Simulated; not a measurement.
We consider rock-salt SrS, described by B3LYP (VWN-RPA form) (plane waves, PAW).

Settings: plane-wave cutoff 460 eV, 8×8×8 k mesh, Fermi–Dirac smearing 0.01 eV, scalar-relativistic PAW data made under PBE.

Properties against volume:

```
V (Å³/atom)  P (GPa)  direct gap at Γ (eV)  smallest gap on the k mesh (eV)
-----------  -------  --------------------  -------------------------------
26.724          3.44                 5.307                            3.881
27.731          1.29                 5.084                            3.952
28.284          0.27                 4.969                            3.986
29.153         -1.13                 4.796                            4.033
29.864         -2.13                 4.662                            4.067
```

The fundamental gap (3.99 eV at the equilibrium volume, on the SCF mesh) lies elsewhere than Γ–Γ.

Spin–orbit coupling is not included.
